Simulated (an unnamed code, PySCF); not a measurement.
Molecule: C₃H₇Si, net charge 0, doublet state. SMILES: [SiH3]CC=[CH]
Coordinates optimised at B3LYP-D3(BJ)/def2-TZVP (unnamed code):
```
C
H 1 1.0916
H 1 1.0939 2 107.58
C 1 1.5027 2 110.53 3 -120.33
C 4 1.3056 1 126.40 2 -16.01
H 5 1.0775 4 138.23 1 -178.69
H 4 1.0956 5 118.13 6 -0.93
Si 1 1.8915 2 108.66 3 116.90
H 8 1.4805 1 109.99 2 57.43
H 8 1.4830 9 108.90 1 -120.36
H 8 1.4836 9 109.27 10 -118.65
```
Charge 0, spin multiplicity 2.

Wanted: enthalpy of formation at 298 K, in kcal/mol. Terms: open shells spin-unrestricted; six Cartesian d functions in 6-31G* and its kin unless marked 5d; no spin-orbit coupling; non-relativistic; no dispersion term unless named. First-principles rows: single points at B3LYP-D3(BJ) geometries (unnamed code), with unscaled harmonic terms from B3LYP/6-31G* (unnamed code) at its own minima, enthalpies of formation by atomisation with measured atoms.

```json
[
 {"species": "[CH]=CC[SiH3]", "coefficient": "+1", "E at M06-2X/6-31G* (5d) (PySCF), Eh": "-407.79107", "E at PBE/def2-TZVPD (unnamed code), Eh": "-407.63977", "H(298 K) - E, kcal/mol": "55.52"},
 {"species": "C atom", "coefficient": "-3", "E at M06-2X/6-31G* (5d) (PySCF), Eh": "-37.82757", "E at PBE/def2-TZVPD (unnamed code), Eh": "-37.79605", "H(298 K) - E, kcal/mol": "-"},
 {"species": "H atom", "coefficient": "-7", "E at M06-2X/6-31G* (5d) (PySCF), Eh": "-0.49667", "E at PBE/def2-TZVPD (unnamed code), Eh": "-0.49962", "H(298 K) - E, kcal/mol": "-"},
 {"species": "Si atom", "coefficient": "-1", "E at M06-2X/6-31G* (5d) (PySCF), Eh": "-289.32340", "E at PBE/def2-TZVPD (unnamed code), Eh": "-289.22297", "H(298 K) - E, kcal/mol": "-"}
]
```

The atoms take no thermal term, since their enthalpies of formation at 0 K are used: the result is the sum of coefficient times E, plus the molecule's thermal term, plus number times (enthalpy of formation minus H(298) - H(0)) over the atoms. Measured values of the atoms (G2/97 table in ASE), kcal/mol:

```json
[
 {"atom": "C", "number": "3", "enthalpy of formation of the gas at 0 K": "169.98", "H(298) - H(0) of the element's standard state": "0.25"},
 {"atom": "H", "number": "7", "enthalpy of formation of the gas at 0 K": "51.63", "H(298) - H(0) of the element's standard state": "1.01"},
 {"atom": "Si", "number": "1", "enthalpy of formation of the gas at 0 K": "106.60", "H(298) - H(0) of the element's standard state": "0.76"}
]
```

 1 Eh = 627.5095 kcal/mol.

### Question
Work the quantity out at each level.

### Answer

- M06-2X/6-31G* (5d): the sum of coefficient times E is -1.50827 Eh, or -946.45 kcal/mol; the thermal terms add 55.52; the atoms' measured terms add 969.37. Result: 78.4 kcal/mol.
- PBE/def2-TZVPD: the sum of coefficient times E is -1.53131 Eh, or -960.91 kcal/mol; the thermal terms add 55.52; the atoms' measured terms add 969.37. Result: 64.0 kcal/mol.
